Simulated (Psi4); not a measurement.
Here is a job for Psi4.
```
memory 2 GB

molecule {
-1 5
C     0.00000000    0.19874800   -0.78725300
Si    0.00000000    0.19874800    1.09291600
H     0.00000000   -0.82101400   -1.17915000
H    -0.88314000    0.70862900   -1.17915000
H     0.88314000    0.70862900   -1.17915000
H    -1.20484400   -0.49686900    1.61589500
H     1.20484400   -0.49686900    1.61589500
}

set {
  basis 6-31g*
  reference uhf
}

energy('mp2')
print_variables()
```

### Question
What does this run give for the SCF-reference <S^2>, total energy?

### Answer

| Property | Value |
|---|---|
| SCF-reference <S^2> | 6.038 |
| total energy | -329.408401 Ha |

A gas-phase anion may not be bound at this level; its values then depend on the basis.

These values belong to the state on which the SCF converged, which isn't shown to be the lowest.
